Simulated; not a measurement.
A nudged elastic band was laid between two geometries of ClH₂SSi (5 atoms, charge -1, multiplicity 1).

Computed with an electronic-structure code, RKS PBE-D4/def2-SVP.

```json
{
  "movable images": "5",
  "climbing image": "yes",
  "spring": "5.0 eV/Å²",
  "optimiser": "quadratic models (default)",
  "start path": "through a guess of the saddle point",
  "force threshold": "0.03 eV/Å",
  "iteration limit": "60",
  "end points": "relaxed"
}
```

Image 0:

```xyz
5
Properties=species:S:1:pos:R:3
S -1.388 -0.515 0.080
Si 0.835 -0.220 -0.372
Cl 1.250 1.837 0.479
H -1.843 -0.133 -1.149
H 1.147 -0.970 0.962
```

Image 6:

```xyz
5
Properties=species:S:1:pos:R:3
S -1.107 -0.462 -1.102
Si 1.052 -0.309 -0.362
Cl 1.140 1.825 0.373
H -1.804 -0.175 0.038
H 0.719 -0.880 1.053
```

(1) Which bonds break or form, and what moves?

(2) Give the energies along the band, and the barrier.

(3) What is the geometry of the highest image?

(4) What are the harmonic wavenumbers there?

Results:

(1) No bond is made or broken. The dihedral H4–S1–Si2–Cl3 goes from 97 to -59°.

(2) It converged. The highest image is number 3 of 0 to 6, 0.234 eV above the first end and 0.183 eV above the last; the last end lies 0.051 eV above the first. A vibrational analysis at the climbing image gives one clearly imaginary mode, 194i cm⁻¹: a first-order saddle point. Limits of this set-up: an anion without diffuse functions, the dipole of an ion depends on the origin.

```
image  path coordinate (Å)  energy (eV)  dihedral H4–S1–Si2–Cl3 (°)
    0                 0.00        0.000                          97
    1                 0.58        0.083                         136
    2                 1.17        0.188                         173
    3                 1.75        0.234                        -151
    4                 2.24        0.193                        -119
    5                 2.74        0.098                         -87
    6                 3.23        0.051                         -59
```

(3) 
```xyz
5
Properties=species:S:1:pos:R:3
S -1.466 0.300 -0.353
Si 0.859 0.049 -0.516
Cl 1.379 1.743 0.856
H -1.681 -1.027 -0.584
H 0.909 -1.065 0.596
```

(4) 194i, 140, 359, 388, 602, 665, 714, 1781, 2587 cm⁻¹.

The run took 66 s on 1 thread of Arm Neoverse V2, with other jobs on the host, peak memory 0.11 GiB.
